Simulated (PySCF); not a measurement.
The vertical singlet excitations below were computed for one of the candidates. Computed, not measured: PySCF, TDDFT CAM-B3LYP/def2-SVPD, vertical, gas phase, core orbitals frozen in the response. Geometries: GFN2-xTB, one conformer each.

| state | E (eV) | λ (nm) | f |
| --- | --- | --- | --- |
| S1 | 7.26 | 170.9 | 0.054 |
| S2 | 7.36 | 168.4 | 0.259 |
| S3 | 7.45 | 166.5 | 0.088 |
| S4 | 7.83 | 158.4 | 0.018 |
| S5 | 8.42 | 147.3 | 0.012 |
| S6 | 8.91 | 139.1 | 0.0094 |
| S7 | 8.94 | 138.7 | 0.0007 |
| S8 | 9.16 | 135.4 | 0.0041 |

Triplets computed (Tamm–Dancoff): 4.44, 7.14, 7.25 eV.

Orbital energies (eV): HOMO-3 -12.09, HOMO-2 -11.55, HOMO-1 -11.37, HOMO -8.69, LUMO 1.33, LUMO+1 1.66, LUMO+2 1.91.

Question: Which structure fits? All have the formula C4H7F.
A. `FC1CCC1`
B. `FCC1CC1`
C. `C(=C\CC)/F`
D. `C/C=C(\C)F`
E. `C/C=C(/C)F`

Answer: C. Its S1 lies at 7.26 eV; the nearest of the others has S1 at 6.70 eV. S1 is HOMO→LUMO (44%), HOMO→LUMO+1 (27%), HOMO→LUMO+2 (23%). Löwdin shares by element: HOMO carbon 72% or more, fluorine 15%; LUMO carbon 61% (atoms not listed hold the other 39%). At the same level the other candidates give, for their lowest levels:
- `FCC1CC1`: 8.35 eV (f 0.010); 8.52 eV (f 0.003); 8.70 eV (f 0.011); 8.83 eV (f 0.048); 8.93 eV (f 0.006); T1 8.18 eV; HOMO -9.93, LUMO 1.51 eV
- `FC1CCC1`: 8.49 eV (f 0.013); 8.53 eV (f 0.038); 8.65 eV (f 0.011); 8.69 eV (f 0.003); 9.22 eV (f 0.000); T1 8.23 eV; HOMO -10.15, LUMO 1.46 eV
- `C/C=C(/C)F`: 6.53 eV (f 0.003); 7.49 eV (f 0.520); 7.51 eV (f 0.000); 7.79 eV (f 0.003); 8.54 eV (f 0.010); T1 4.48 eV; HOMO -8.32, LUMO 1.34 eV
- `C/C=C(\C)F`: 6.70 eV (f 0.000); 7.37 eV (f 0.458); 7.41 eV (f 0.000); 7.72 eV (f 0.016); 8.24 eV (f 0.007); T1 4.43 eV; HOMO -8.30, LUMO 1.37 eV

Shape of the structure used: `[CH3:1][CH2:2]/[CH:3]=[CH:4]/[F:5]`: C1–C2–C3–C4 118°.

Timing: 5 timed runs behind this (TDDFT CAM-B3LYP/def2-SVPD; inputs of 12 atoms) took 13 to 21 s of wall time each (median 15 s), on one thread (processor not recorded).
